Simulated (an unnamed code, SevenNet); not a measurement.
# Cohesive energy of rhombohedral A7 As: levels of theory against measurement

Reference value: 2.96 eV/atom (measured, 0 K, copied from a table, unchecked, 0 K, 1 atm; zero-point vibration energy not added; as tabulated in Kittel's textbook).

Question: What do SevenNet-0, LDA, PBE, PBE-D3(BJ), r²SCAN-D4, Hartree–Fock give, and how far is each from the reference?

Answer: 
| level (code) | value (eV/atom) | cell (Å³/atom) | difference (eV/atom) |
|---|---|---|---|
| SevenNet-0 | 3.30 | 23.57 | +0.34 |
| LDA (unnamed code) | 3.99 | 20.38 | +1.03 |
| PBE (unnamed code) | 2.97 | 22.79 | +0.01 |
| PBE-D3(BJ) (unnamed code) | 3.38 | 20.90 | +0.42 |
| r²SCAN-D4 (unnamed code) | 3.01 | 22.12 | +0.05 |
| Hartree–Fock (unnamed code) | 0.79 | 42.62 | -2.17 |

Leaving aside SevenNet-0 (doubt noted below): Once the reference is moved by up to 0.20 eV/atom (a margin picked here for doubts on the reference and the settings, and for temperature and zero-point motion) and values within 0.03 eV/atom count as equal, the nearest can be PBE (+0.01 eV/atom) or r²SCAN-D4 (+0.05 eV/atom). Farthest off among them: Hartree–Fock (-2.17 eV/atom).

Free atoms are spin-polarised, in the lowest state found; at levels without +SOC their spin–orbit coupling is left out. The measured value isn't corrected to a static lattice, so vibrations enter the comparison.  SevenNet-0: free atoms can lie outside what these potentials were trained on. LDA: LDA has no dispersion term either, though it tends to give short spacings of layers, chains or molecules. PBE: for a layered or molecular solid the relaxed cell lies over 5 % above the published volume, where the minimum can be shallow. PBE, Hartree–Fock: the cell comes from a level without a dispersion term, which matters for the spacing of layers, chains or molecules. Each level is taken at its own relaxed cell. Cutoffs and k meshes differ between the levels. The unnamed code's density-functional and Hartree–Fock values are scalar-relativistic unless marked +SOC, with PAW data made under PBE.

Machine-learned potentials (SevenNet-0) are trained on DFT data: a solid inside that data is no test of them.

Differences are worked out from the printed values.

The unnamed code is a program for electronic structure.
